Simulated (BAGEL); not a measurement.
# C3H4O2 (glycidaldehyde) at B3LYP/def2-SVP (density fitting with qzvpp-jkfit)

Aim: the energy change on altering one bond length of C3H4O2 (glycidaldehyde) at B3LYP/def2-SVP (density fitting with qzvpp-jkfit), from 2 runs. 

The results are computed with BAGEL 1.2.2.

1 further run of the same task is left out (set aside as unsound or not needed).

## Step 1: The molecule

The species is C3H4O2 (9 atoms), meant as a singlet with charge 0. SMILES: `O=CC1CO1`. Geometry: relaxed at PBE0-D4/def2-TZVP. This is one conformer, not always the lowest.

Bond lengths: O1–C2 1.199 Å, C2–C3 1.484 Å, C3–C4 1.469 Å, C3–O5 1.420 Å, C4–O5 1.405 Å, C2–H6 1.112 Å, C3–H7 1.087 Å, C4–H8 1.087 Å, C4–H9 1.088 Å. Some angles: O1–C2–C3 123.9°, C2–C3–C4 117.9°, C2–C3–O5 114.9°, C4–C3–O5 58.2°, C3–C4–O5 59.2°, C3–O5–C4 62.7°, O1–C2–H6 122.4°, C3–C2–H6 113.8°, C2–C3–H7 116.5°, C4–C3–H7 119.7°.

## Step 2: The energy at B3LYP/def2-SVP (density fitting with qzvpp-jkfit)

job.json reads:

```json
{ "bagel" : [

{
  "title" : "molecule",
  "basis" : "svp",
  "df_basis" : "qzvpp-jkfit",
  "angstrom" : true,
  "geometry" : [
    { "atom" : "O", "xyz" : [      -0.275200,       2.194600,       0.915000 ] },
    { "atom" : "C", "xyz" : [      -0.221900,       1.329300,       0.086900 ] },
    { "atom" : "C", "xyz" : [       0.483200,       0.038200,       0.283900 ] },
    { "atom" : "C", "xyz" : [      -0.166100,      -1.182400,      -0.212400 ] },
    { "atom" : "O", "xyz" : [       0.904900,      -0.601000,      -0.911800 ] },
    { "atom" : "H", "xyz" : [      -0.710500,       1.425900,      -0.907200 ] },
    { "atom" : "H", "xyz" : [       1.162500,      -0.019400,       1.130100 ] },
    { "atom" : "H", "xyz" : [       0.048100,      -2.117900,       0.297100 ] },
    { "atom" : "H", "xyz" : [      -1.136600,      -1.113700,      -0.698900 ] }
  ]
},

{
  "title" : "ks",
  "xc_func" : "b3lyp"
},

{
  "title" : "print",
  "file" : "orbitals.molden",
  "orbitals" : true
}

]}
```

On the command line:

```
$ BAGEL_NUM_THREADS=1 BAGEL job.json > job.out
```

What it wrote:

```text
* using 1 threads per process

  ===============================================================
  ===============================================================

  *** Geometry ***

  { "atom" : "O", "xyz" : [     -0.520053,      4.147193,      1.729099 ] },
  { "atom" : "C", "xyz" : [     -0.419330,      2.512013,      0.164217 ] },
  { "atom" : "C", "xyz" : [      0.913116,      0.072188,      0.536493 ] },
  { "atom" : "C", "xyz" : [     -0.313884,     -2.234412,     -0.401378 ] },
  { "atom" : "O", "xyz" : [      1.710013,     -1.135725,     -1.723052 ] },
  { "atom" : "H", "xyz" : [     -1.342650,      2.694560,     -1.714360 ] },
  { "atom" : "H", "xyz" : [      2.196807,     -0.036661,      2.135579 ] },
  { "atom" : "H", "xyz" : [      0.090896,     -4.002251,      0.561438 ] },
  { "atom" : "H", "xyz" : [     -2.147863,     -2.104588,     -1.320730 ] },

  Number of auxiliary basis functions:      451

  Since a DF basis is specified, we compute 2- and 3-index integrals:
    o Being stored without compression. Storage requirement is 0.029 GB

  Number of basis functions:       90
  Number of electrons      :       38

    * METHOD: MOLECULE                             0.20

  *** Kohn-Sham DFT ***

    * Removing 18135 points whose weight is below 1.00e-10
    * Grid points: 116019

  === Nuclear Repulsion ===
   164.8933544499

       - DIIS with orbital gradients will be used.

  === KS iteration (b3lyp / svp) ===
      0       -234.30228323          0.13523585           0.39
      1       -219.13712160          0.18450110           0.37
      2       -240.05361374          0.13962612           0.37
      3       -260.87787848          0.09199298           0.37
      4       -259.15987765          0.10470109           0.37
      5       -266.61844923          0.02379627           0.37
      6       -266.63896634          0.02367456           0.37
      7       -266.88937880          0.00586038           0.37
      8       -266.88643685          0.00641035           0.37
      9       -266.90612155          0.00104026           0.38
     10       -266.90661510          0.00026369           0.37
     11       -266.90663811          0.00013069           0.37
     12       -266.90664712          0.00003298           0.37
     13       -266.90664729          0.00002963           0.37
     14       -266.90664768          0.00000731           0.38
     15       -266.90664770          0.00000216           0.38
     16       -266.90664770          0.00000153           0.37
     17       -266.90664770          0.00000038           0.38
     18       -266.90664770          0.00000023           0.37
     19       -266.90664770          0.00000019           0.37
     20       -266.90664770          0.00000006           0.37
     21       -266.90664770          0.00000001           0.37
     22       -266.90664770          0.00000001           0.37
    * SCF iteration converged.

    * Permanent dipole moment:
           (    0.333901,     0.879181,     0.017691) a.u.

    * METHOD: KS                                   9.19

    * METHOD: PRINT                                0.01

  ===============================================================
```

Run time: 9.6 s. Hardware: 1 thread of Arm Neoverse V2, shared host; peak memory 0.47 GiB.

## Step 3: The distorted shape at the same level

calc.json reads:

```json
{ "bagel" : [

{
  "title" : "molecule",
  "basis" : "svp",
  "df_basis" : "qzvpp-jkfit",
  "angstrom" : true,
  "geometry" : [
    { "atom" : "O", "xyz" : [      -0.283194,       2.324379,       1.039200 ] },
    { "atom" : "C", "xyz" : [      -0.221900,       1.329300,       0.086900 ] },
    { "atom" : "C", "xyz" : [       0.483200,       0.038200,       0.283900 ] },
    { "atom" : "C", "xyz" : [      -0.166100,      -1.182400,      -0.212400 ] },
    { "atom" : "O", "xyz" : [       0.904900,      -0.601000,      -0.911800 ] },
    { "atom" : "H", "xyz" : [      -0.710500,       1.425900,      -0.907200 ] },
    { "atom" : "H", "xyz" : [       1.162500,      -0.019400,       1.130100 ] },
    { "atom" : "H", "xyz" : [       0.048100,      -2.117900,       0.297100 ] },
    { "atom" : "H", "xyz" : [      -1.136600,      -1.113700,      -0.698900 ] }
  ]
},

{
  "title" : "ks",
  "xc_func" : "b3lyp"
},

{
  "title" : "print",
  "file" : "orbitals.molden",
  "orbitals" : true
}

]}
```

On the command line:

```
$ BAGEL_NUM_THREADS=1 BAGEL calc.json > calc.out
```

What it wrote:

```text
* using 1 threads per process

  ===============================================================
  ===============================================================

  *** Geometry ***

  { "atom" : "O", "xyz" : [     -0.535159,      4.392440,      1.963803 ] },
  { "atom" : "C", "xyz" : [     -0.419330,      2.512013,      0.164217 ] },
  { "atom" : "C", "xyz" : [      0.913116,      0.072188,      0.536493 ] },
  { "atom" : "C", "xyz" : [     -0.313884,     -2.234412,     -0.401378 ] },
  { "atom" : "O", "xyz" : [      1.710013,     -1.135725,     -1.723052 ] },
  { "atom" : "H", "xyz" : [     -1.342650,      2.694560,     -1.714360 ] },
  { "atom" : "H", "xyz" : [      2.196807,     -0.036661,      2.135579 ] },
  { "atom" : "H", "xyz" : [      0.090896,     -4.002251,      0.561438 ] },
  { "atom" : "H", "xyz" : [     -2.147863,     -2.104588,     -1.320730 ] },

  Number of auxiliary basis functions:      451

  Since a DF basis is specified, we compute 2- and 3-index integrals:
    o Being stored without compression. Storage requirement is 0.029 GB

  Number of basis functions:       90
  Number of electrons      :       38

    * METHOD: MOLECULE                             0.20

  *** Kohn-Sham DFT ***

    * Removing 17861 points whose weight is below 1.00e-10
    * Grid points: 116293

  === Nuclear Repulsion ===
   160.4274039747

       - DIIS with orbital gradients will be used.

  === KS iteration (b3lyp / svp) ===
      0       -235.36791556          0.13179989           0.39
      1       -222.49658160          0.17515004           0.37
      2       -240.80065880          0.13734478           0.37
      3       -259.64216019          0.09502911           0.37
      4       -257.27288766          0.10635367           0.37
      5       -266.34104878          0.03119205           0.37
      6       -266.37025979          0.03121661           0.37
      7       -266.83634362          0.00863031           0.37
      8       -266.85573835          0.00589962           0.37
      9       -266.87234907          0.00134148           0.37
     10       -266.87322420          0.00045348           0.37
     11       -266.87331785          0.00009664           0.37
     12       -266.87332130          0.00005447           0.37
     13       -266.87332278          0.00002373           0.37
     14       -266.87332302          0.00000920           0.38
     15       -266.87332306          0.00000197           0.37
     16       -266.87332306          0.00000087           0.37
     17       -266.87332306          0.00000028           0.37
     18       -266.87332306          0.00000010           0.37
     19       -266.87332306          0.00000005           0.37
     20       -266.87332306          0.00000004           0.37
     21       -266.87332306          0.00000002           0.37
     22       -266.87332306          0.00000001           0.38
    * SCF iteration converged.

    * Permanent dipole moment:
           (    0.315325,     1.140827,     0.214817) a.u.

    * METHOD: KS                                   9.16

    * METHOD: PRINT                                0.01

  ===============================================================
```

Wall time 9.6 s (1 thread of Arm Neoverse V2, shared host); peak memory 0.47 GiB.

## Step 4: Summary of results

At B3LYP/def2-SVP (density fitting with qzvpp-jkfit):

| quantity | value |
| --- | --- |
| first shape: total energy | -266.90665 Eh |
| first shape: dipole moment | 2.39 D |
| first shape: HOMO energy | -7.32 eV |
| first shape: LUMO energy | -1.27 eV |
| first shape: HOMO–LUMO gap | 6.05 eV |
| distorted shape: total energy | -266.87332 Eh |
| distorted shape: dipole moment | 3.06 D |
| distorted shape: HOMO energy | -7.36 eV |
| distorted shape: LUMO energy | -2.31 eV |
| distorted shape: HOMO–LUMO gap | 5.05 eV |
| energy change with the O1–C2 bond stretched from 1.199 to 1.379 Å | 0.907 eV |

What this shows: With the O1–C2 bond stretched from 1.199 to 1.379 Å the energy rises by 0.91 eV (20.9 kcal/mol). The first shape isn't relaxed at this level, so the change isn't measured from a minimum.
